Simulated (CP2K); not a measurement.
# MNDO run of SiHF (SMILES F[SiH]), part 2 of 2

CP2K 2026.2. Earlier steps stand in the parts before.

### 3 The doublet cation at the same level

File mol.inp:

```
&GLOBAL
  PROJECT_NAME mol
  RUN_TYPE ENERGY_FORCE
  PRINT_LEVEL MEDIUM
&END GLOBAL

&FORCE_EVAL
  METHOD Quickstep
  &DFT
    CHARGE 1
    MULTIPLICITY 2
    SPIN_POLARIZED T
    &QS
      METHOD MNDO
      EPS_DEFAULT 1.0E-10
      &SE
        &COULOMB
          CUTOFF [angstrom] 50
          RC_RANGE [angstrom] 0
        &END COULOMB
        &EXCHANGE
          CUTOFF [angstrom] 50
          RC_RANGE [angstrom] 0
        &END EXCHANGE
      &END SE
    &END QS
    # isolated system
    &POISSON
      PERIODIC NONE
      POISSON_SOLVER ANALYTIC
    &END POISSON
    &SCF
      SCF_GUESS ATOMIC
      EPS_SCF 1.0E-07
      MAX_SCF 80
      &DIAGONALIZATION
        ALGORITHM STANDARD
      &END DIAGONALIZATION
      &MIXING
        METHOD DIRECT_P_MIXING
        ALPHA 0.4
      &END MIXING
    &END SCF
    &PRINT
      &MOMENTS
        PERIODIC F
        REFERENCE COM
        MAX_MOMENT 1
      &END MOMENTS
      &MO ON
        ENERGIES T
        OCCUPATION_NUMBERS T
        NDIGITS 6
        &EACH
          QS_SCF 0
        &END EACH
        ADD_LAST NUMERIC
      &END MO
      &HIRSHFELD OFF
      &END HIRSHFELD
    &END PRINT
  &END DFT
  &SUBSYS
    # vacuum box
    &CELL
      ABC 18 17.3 17
      PERIODIC NONE
    &END CELL
    &COORD
      F      8.008700     8.719000     7.991200
      Si     9.285700     9.324000     8.767300
      H      9.991300     7.976000     9.008800
    &END COORD
  &END SUBSYS
  # extra output
  &PRINT
    &FORCES ON
    &END FORCES
  &END PRINT
&END FORCE_EVAL
```

Command:

```bash
OMP_NUM_THREADS=1 cp2k.psmp -i mol.inp > mol.out 2>&1
```

What it wrote:

```text
CP2K| version string:                                       CP2K version 2026.2
 CP2K| Input file name                                                   mol.inp

 GLOBAL| Basis set file name                                           BASIS_SET
 GLOBAL| Potential file name                                           POTENTIAL
 GLOBAL| Coordinate file name                                      __STD_INPUT__
 GLOBAL| Method name                                                        CP2K
 GLOBAL| Project name                                                        mol
 GLOBAL| Run type                                                   ENERGY_FORCE
 GLOBAL| FFT library                                                       FFTW3
 GLOBAL| Diagonalization library                                       ScaLAPACK
 GLOBAL| Global print level                                               MEDIUM
 GLOBAL| Total number of message passing processes                             1
 GLOBAL| Number of threads for this process                                    1
 GLOBAL| CPU model name                                                  UNKNOWN

 CELL| Volume [angstrom^3]:                                          5293.800000
 CELL| Vector a [angstrom]:      18.000     0.000     0.000   |a| =    18.000000
 CELL| Vector b [angstrom]:       0.000    17.300     0.000   |b| =    17.300000
 CELL| Vector c [angstrom]:       0.000     0.000    17.000   |c| =    17.000000
 CELL| Angle (b,c), alpha [degree]:                                    90.000000
 CELL| Angle (a,c), beta  [degree]:                                    90.000000
 CELL| Angle (a,b), gamma [degree]:                                    90.000000
 CELL| Numerically orthorhombic:                                             YES
 CELL| Periodicity                                                          NONE

 GENERATE|  Preliminary Number of Bonds generated:                             0
 GENERATE|  Achieved consistency in connectivity generation.

                                   2008 - 2015

 SEMIEMPIRICAL|                             Coulomb Integral cutoff/taper values
 SEMIEMPIRICAL| Cutoff [a.u.]                                             94.486
 SEMIEMPIRICAL| Taper  [a.u.]                                             94.486
 SEMIEMPIRICAL| Range  [a.u.]                                              0.000

 SEMIEMPIRICAL|                            Exchange Integral cutoff/taper values
 SEMIEMPIRICAL| Cutoff [a.u.]                                             94.486
 SEMIEMPIRICAL| Taper  [a.u.]                                             94.486
 SEMIEMPIRICAL| Range  [a.u.]                                              0.000

 ATOMIC KIND INFORMATION

  1. Atomic kind: F                                     Number of atoms:       1

     Orbital Basis Set                                           Fluorine_STO-6G

       Number of orbital shell sets:                                           2
       Number of orbital shells:                                               2
       Number of primitive Cartesian functions:                               12
       Number of Cartesian basis functions:                                    4
       Number of spherical basis functions:                                    4
       Norm type:                                                              2

     AE Potential information for                                       Fluorine
       Gaussian exponent of the core charge distribution:               3.858025
       Electronic configuration (s p d ...):                       2   5   0   0

  2. Atomic kind: Si                                    Number of atoms:       1

     Orbital Basis Set                                            Silicon_STO-6G

       Number of orbital shell sets:                                           2
       Number of orbital shells:                                               2
       Number of primitive Cartesian functions:                               12
       Number of Cartesian basis functions:                                    4
       Number of spherical basis functions:                                    4
       Norm type:                                                              2

     AE Potential information for                                        Silicon
       Gaussian exponent of the core charge distribution:               1.623245
       Electronic configuration (s p d ...):                       2   2   0   0

  3. Atomic kind: H                                     Number of atoms:       1

     Orbital Basis Set                                           Hydrogen_STO-6G

       Number of orbital shell sets:                                           1
       Number of orbital shells:                                               1
       Number of primitive Cartesian functions:                                6
       Number of Cartesian basis functions:                                    1
       Number of spherical basis functions:                                    1
       Norm type:                                                              2

     AE Potential information for                                       Hydrogen
       Gaussian exponent of the core charge distribution:              12.500000
       Electronic configuration (s p d ...):                       1   0   0   0

 MOLECULE KIND INFORMATION

 All atoms are their own molecule, skipping detailed information

 TOTAL NUMBERS AND MAXIMUM NUMBERS

  Total number of            - Atomic kinds:                                   3
                             - Atoms:                                          3
                             - Shell sets:                                     5
                             - Shells:                                         5
                             - Primitive Cartesian functions:                 30
                             - Cartesian basis functions:                      9
                             - Spherical basis functions:                      9

  Maximum angular momentum of the orbital basis functions:                     1

 MODULE QUICKSTEP: ATOMIC COORDINATES IN ANGSTROM

   Atom Kind Element         X             Y             Z       Z(eff)     Mass
      1    1 F     9      8.008700      8.719000      7.991200   7.0000  18.9984
      2    2 Si   14      9.285700      9.324000      8.767300   4.0000  28.0855
      3    3 H     1      9.991300      7.976000      9.008800   1.0000   1.0079

 SCF PARAMETERS         Density guess:                                    ATOMIC
                        --------------------------------------------------------
                        max_scf:                                              80
                        max_scf_history:                                       0
                        max_diis:                                              4
                        --------------------------------------------------------
                        eps_scf:                                        1.00E-07
                        eps_scf_history:                                0.00E+00
                        eps_diis:                                       1.00E-01
                        eps_eigval:                                     1.00E-05
                        --------------------------------------------------------
                        level_shift [a.u.]:                             0.000000
                        --------------------------------------------------------
                        Mixing method:                           DIRECT_P_MIXING
                        --------------------------------------------------------
                        No outer SCF

 PW_GRID| Information for grid number                                          1
 PW_GRID| Cutoff [a.u.]                                                      1.0
 PW_GRID| spherical cutoff:                                                   NO
 PW_GRID|   Bounds   1             -7       7                Points:          15
 PW_GRID|   Bounds   2             -7       7                Points:          15
 PW_GRID|   Bounds   3             -7       7                Points:          15
 PW_GRID| Volume element (a.u.^3)   10.58         Volume (a.u.^3)     35724.3336
 PW_GRID| Grid span                                                    FULLSPACE

 POISSON| Solver                                                        ANALYTIC
 POISSON| Periodicity                                                       NONE

 Extrapolation method: initial_guess

 Spin 1

 Number of electrons:                                                          6
 Number of occupied orbitals:                                                  6
 Number of molecular orbitals:                                                 6

 Spin 2

 Number of electrons:                                                          5
 Number of occupied orbitals:                                                  5
 Number of molecular orbitals:                                                 5

 Number of orbital functions:                                                  9
 Number of independent orbital functions:                                      9

 SCF WAVEFUNCTION OPTIMIZATION

  Step     Update method      Time    Convergence         Total energy    Change
  ------------------------------------------------------------------------------
     1 P_Mix/Diag. 0.40E+00    0.0     0.46579836       -19.0769991636 -1.91E+01
     2 P_Mix/Diag. 0.40E+00    0.0     0.26538869       -19.7721221471 -6.95E-01
     3 P_Mix/Diag. 0.40E+00    0.0     0.15410736       -20.2433920773 -4.71E-01
     4 P_Mix/Diag. 0.40E+00    0.0     0.09792394       -20.5505088953 -3.07E-01
     5 DIIS/Diag.  0.60E-02    0.0     0.10277270       -20.7454814722 -1.95E-01
     6 P_Mix/Diag. 0.40E+00    0.0     0.00565525       -21.0595122293 -3.14E-01
     7 DIIS/Diag.  0.85E-03    0.0     0.00370265       -21.0595375261 -2.53E-05
     8 DIIS/Diag.  0.21E-02    0.0     0.00124534       -21.0595986608 -6.11E-05
     9 DIIS/Diag.  0.22E-02    0.0     0.00084350       -21.0595894427  9.22E-06
    10 DIIS/Diag.  0.21E-02    0.0     0.00031542       -21.0595975286 -8.09E-06
    11 DIIS/Diag.  0.21E-02    0.0     0.01690071       -21.0595943337  3.19E-06
    12 DIIS/Diag.  0.53E-04    0.0     0.00033257       -21.0596822181 -8.79E-05
    13 DIIS/Diag.  0.18E-04    0.0     0.00005469       -21.0596822859 -6.77E-08
    14 DIIS/Diag.  0.28E-05    0.0     0.00001907       -21.0596822906 -4.75E-09
    15 DIIS/Diag.  0.76E-06    0.0     0.00000375       -21.0596822909 -2.33E-10
    16 DIIS/Diag.  0.36E-06    0.0     0.00000091       -21.0596822909 -1.47E-11
    17 DIIS/Diag.  0.24E-06    0.0     0.00000059       -21.0596822909 -1.39E-12
    18 DIIS/Diag.  0.42E-07    0.0     0.00000045       -21.0596822909 -1.03E-12
    19 DIIS/Diag.  0.55E-07    0.0     0.00000056       -21.0596822909  1.42E-14
    20 DIIS/Diag.  0.89E-07    0.0     0.00000021       -21.0596822909  8.17E-14
    21 DIIS/Diag.  0.53E-07    0.0     0.00000008       -21.0596822909 -9.59E-14

  *** SCF run converged in    21 steps ***

  Core-core repulsion energy [eV]:                            279.54103752936925
  Core Hamiltonian energy [eV]:                              -952.15892816964254
  Two-electron integral energy [eV]:                          199.10958385217464
  Electronic energy [eV]:                                    -852.60413624355522

  Total energy [eV]:                                         -573.06309871418603

  Atomic reference energy [eV]:                               579.20821813036287
  Heat of formation [kcal/mol]:                               141.70983145712219

 MO| ALPHA EIGENVALUES AND OCCUPATION NUMBERS
 MO|
 MO|  Index      Eigenvalue [a.u.]        Eigenvalue [eV]             Occupation
 MO|      1              -1.819142             -49.501365               1.000000
 MO|      2              -0.867432             -23.604013               1.000000
 MO|      3              -0.797131             -21.691031               1.000000
 MO|      4              -0.782289             -21.287166               1.000000
 MO|      5              -0.773567             -21.049842               1.000000
 MO|      6              -0.601663             -16.372072               1.000000
 MO| Sum:                                                               6.000000
 MO| E(Fermi):           -0.601663 a.u.        -16.372072 eV

 MO| BETA EIGENVALUES AND OCCUPATION NUMBERS
 MO|
 MO|  Index      Eigenvalue [a.u.]        Eigenvalue [eV]             Occupation
 MO|      1              -1.814181             -49.366375               1.000000
 MO|      2              -0.842075             -22.914033               1.000000
 MO|      3              -0.783849             -21.329613               1.000000
 MO|      4              -0.782062             -21.281000               1.000000
 MO|      5              -0.735336             -20.009505               1.000000
 MO| Sum:                                                               5.000000
 MO| E(Fermi):           -0.735336 a.u.        -20.009505 eV

 POPULATION ANALYSIS

 # Atom  Element  Kind  Atomic population (alpha,beta)   Net charge  Spin moment
      1     F        1           3.741574     3.720918    -0.462493     0.020656
      2     Si       2           1.453707     0.949744     1.596549     0.503962
      3     H        3           0.804719     0.329337    -0.134056     0.475382
 # Total charge and spin         6.000000     5.000000     1.000000

 SE_DIPOLE| Dipole type                                             non-periodic
 SE_DIPOLE| Moment [a.u.]          -1.46431987      -1.00822938      -0.92496321
 SE_DIPOLE| Moment [Debye]         -3.72192951      -2.56266323      -2.35102176
 SE_DIPOLE| Derivative [a.u.]       0.00000000       0.00000000       0.00000000

 ENERGY| Total FORCE_EVAL ( QS ) energy [hartree]            -21.059682290877451

 FORCES| Atomic forces [hartree/bohr]
 FORCES|   Atom     x               y               z               |f|
 FORCES|      1  4.61750411E-02  3.68837329E-02  2.97341527E-02   6.61563604E-02
 FORCES|      2 -4.39409837E-02 -6.83125064E-02 -3.19939875E-02   8.72984755E-02
 FORCES|      3 -2.23405747E-03  3.14287735E-02  2.25983477E-03   3.15890118E-02
 FORCES| Sum    -1.66533454E-16  1.66533454E-16 -5.55111512E-17
 FORCES| Total atomic force                                       2.41967498E-16

 MEMORY| Estimated peak process memory [MiB]                                 138

 -------------------------------------------------------------------------------
 ----                             MULTIGRID INFO                            ----
 -------------------------------------------------------------------------------
 total grid count     :           930              cutoff [a.u.]            1.00

 -------------------------------------------------------------------------------
 -                                                                             -
 -                                T I M I N G                                  -
 -                                                                             -
 -------------------------------------------------------------------------------
 SUBROUTINE                       CALLS  ASD         SELF TIME        TOTAL TIME
                                MAXIMUM       AVERAGE  MAXIMUM  AVERAGE  MAXIMUM
 CP2K                                 1  1.0    0.003    0.003    0.044    0.044
 qs_forces                            1  2.0    0.000    0.000    0.037    0.037
 qs_energies                          1  3.0    0.000    0.000    0.036    0.036
 scf_env_do_scf                       1  4.0    0.000    0.000    0.035    0.035
 scf_env_do_scf_inner_loop           21  5.0    0.001    0.001    0.035    0.035
 qs_scf_new_mos                      21  6.0    0.000    0.000    0.025    0.025
 calculate_dm_sparse                 42  7.0    0.000    0.000    0.015    0.015
 cp_dbcsr_plus_fm_fm_t               42  8.0    0.000    0.000    0.015    0.015
 dbcsr_multiply_generic              42  9.0    0.001    0.001    0.012    0.012
 rebuild_ks_matrix                   22  6.9    0.000    0.000    0.008    0.008
 build_se_fock_matrix                22  7.9    0.000    0.000    0.008    0.008
 qs_ks_update_qs_env                 21  6.0    0.000    0.000    0.008    0.008
 build_fock_matrix_coulomb           22  8.9    0.001    0.001    0.007    0.007
 make_m2s                            84 10.0    0.000    0.000    0.005    0.005
 qs_diis_b_step                      20  7.0    0.000    0.000    0.004    0.004
 -------------------------------------------------------------------------------

 -------------------------------------------------------------------------------
```

It took 0.26 s on 1 thread of Arm Neoverse V1, shared host.

### 4 Summary of results

This closing draws on all 2 parts.

At MNDO:

| quantity | value |
| --- | --- |
| singlet SiHF: total energy | -21.35584 Eh |
| singlet SiHF: dipole moment | 1.61 D |
| singlet SiHF: HOMO energy | -8.19 eV |
| singlet SiHF: heat of formation at this unrelaxed shape | -44.1 kcal/mol |
| singlet SiHF: largest force on an atom | 2.820 eV/Å |
| doublet cation: total energy | -21.05968 Eh |
| doublet cation: HOMO energy (highest over α and β) | -16.37 eV |
| doublet cation: heat of formation at this unrelaxed shape | 141.7 kcal/mol |
| doublet cation: largest force on an atom | 4.489 eV/Å |
| vertical ionisation energy (to the doublet cation) | 8.059 eV |

In words: Removing an electron at fixed nuclei costs 8.06 eV (186 kcal/mol). The largest force (singlet SiHF) is 2.82 eV/Å: the shape isn't a stationary point for this species at this level.
